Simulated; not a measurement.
Two isomers of C3H5NO: A = `N=CC1CO1`, B = `CC(O)C#N`.

Isolated molecules relaxed with PBE0-D4/def2-TZVP; ΔE leaves out vibrations. CCSD(T)/CBS is the MP2 limit (def2-TZVPP, def2-QZVPP) plus CCSD(T) − MP2 in def2-TZVPP, frozen cores. DFT in def2-TZVPP. B3LYP here is the variant with VWN-RPA as its local correlation; programs differ in this. Each species was taken in one conformer, which may not be the lowest.

**Question.** Which isomer does CCSD(T)/CBS put lower? Give the gap. (Estimate.)

**Answer.** Computed: B, by 31.1 kcal/mol.

**Question.** Give E(B) − E(A) in kcal/mol with r2SCAN-D4, BLYP-D4, B3LYP-D4, PBE-D4, MP2/def2-TZVPP, HF/def2-TZVPP, CCSD(T)/def2-SVP. (Estimate.)

**Answer.** The program gave: r2SCAN-D4 -26.1, BLYP-D4 -28.6, B3LYP-D4 -29.0, PBE-D4 -24.0, MP2/def2-TZVPP -33.5, HF/def2-TZVPP -35.0, CCSD(T)/def2-SVP -32.5. None reverses the order clearly.

**Question.** Does the order hold for the free energy at 298.15 K (harmonic terms from PBE0-D4)? (An estimate is asked.)

**Answer.** The calculation gave: Yes: G(B) − G(A) = -32.0 kcal/mol, for one conformer each.

Largest T1 diagnostic: 0.012.

From BLYP to BHLYP (50 % exact exchange), in def2-TZVPP and without D4, E(B) − E(A) moves by −1.8 kcal/mol. Leaving LDA and LC-ωPBE aside and taking each functional with its dispersion term where it has one, the values, not all of them listed here, spread over 7.4 kcal/mol, from B2PLYP to PBE-D4. LDA lies +3.1 kcal/mol from PBE without D4.

Wall-clock times of runs on species here (10 atoms): BLYP-D4/def2-TZVPP single point (2 runs), 1.1 to 2.8 s each; PBE0-D4/def2-TZVPP single point (2 runs), 1.3 to 3.4 s each; MP2/def2-QZVPP single point (2 runs), 11 to 30 s each; PBE0-D4/def2-TZVP vibrational analysis (2 runs), 70 s to 3 min each. They ran on 2 threads of AMD EPYC 9B45 or Arm Neoverse V1. The hosts were shared, so the times are rough. The program was a development build.
